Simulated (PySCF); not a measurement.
Consider thioacetic acid, `CC(=O)S` (C2H4OS). Atom numbers as in the mapped SMILES `[CH3:1][C:2](=[O:3])[SH:4]`.

These are calculated values, PBE0-D3(BJ)/ma-def2-TZVP in PySCF (grid level 2) at geometries from PBE0-D3(BJ)/ma-def2-SVP. The prefix ma- adds one diffuse s and one diffuse p function on all atoms but H. Zero-point and thermal terms (298.15 K, 1 bar) come from unscaled PBE0-D3(BJ)/ma-def2-SVP harmonic frequencies, with soft modes damped to free rotors in the entropy.

Rank these of its positions by gas-phase deprotonation enthalpy, most acidic first.
A. C1 (carbon α to the carbonyl-type group)
B. S4 (thiol sulfur)

B (1410 kJ/mol), A (1505 kJ/mol).

For C1 (carbon α to the carbonyl-type group), what are ΔE (electronic) and ΔG(298 K) of the loss of the proton?

ΔE = 1536 and ΔG = 1474 kJ/mol, beside ΔH = 1505 kJ/mol. The product is `[CH2-]C(=O)S`.

---

Consider `C1COCO1` (C3H6O2). Numbering: `[CH2:1]1[CH2:2][O:3][CH2:4][O:5]1` These are map numbers, not IUPAC locants.

These are calculated values, PBE0-D3(BJ)/ma-def2-TZVP in PySCF (grid level 2) at geometries from PBE0-D3(BJ)/ma-def2-SVP. Thermal corrections: PBE0-D3(BJ)/ma-def2-SVP frequencies, unscaled, ideal gas at 298.15 K and 1 bar, quasi-RRHO entropy.

Task: Rank these of its positions by gas-phase deprotonation enthalpy, most acidic first.
A. C4 (methylene carbon)
B. C1 (methylene carbon)

Result: B (1672 kJ/mol), A (1694 kJ/mol).

Task: For C4 (methylene carbon), what are ΔE (electronic) and ΔG(298 K) of the loss of the proton?

Result: ΔE = 1732 and ΔG = 1662 kJ/mol, beside ΔH = 1694 kJ/mol. The product is `[CH-]1OCCO1`.

---

Consider `CC(C)=O` (C3H6O). Atom numbers as in the mapped SMILES `[CH3:1][C:2]([CH3:3])=[O:4]`.

Level of theory: PBE0-D3(BJ)/def2-TZVP single points in PySCF, grid level 2; every species was optimised with PBE0-D3(BJ)/def2-SVP. Zero-point and thermal terms (298.15 K, 1 bar) come from unscaled PBE0-D3(BJ)/def2-SVP harmonic frequencies, with soft modes damped to free rotors in the entropy.

Q: Rank these bonds by dissociation enthalpy, weakest first.
A. C1–H
B. C1–C2

A: B (348 kJ/mol), A (386 kJ/mol).

Q: For C1–H, what are ΔE (electronic) and ΔG(298 K) of the homolysis?

A: ΔE = 416 and ΔG = 351 kJ/mol, beside ΔH = 386 kJ/mol. The radicals are `[CH2]C(C)=O` and H•.

Note: radicals beside a multiple bond are drawn in one resonance form, and their spin spreads.

Timing: 3 timed runs behind this (inputs of 8 to 11 atoms) needed 4.3 to 9.7 min of wall time each, on one thread of Arm Neoverse N1 or Arm Neoverse V1. The hosts were shared, so the times are rough.
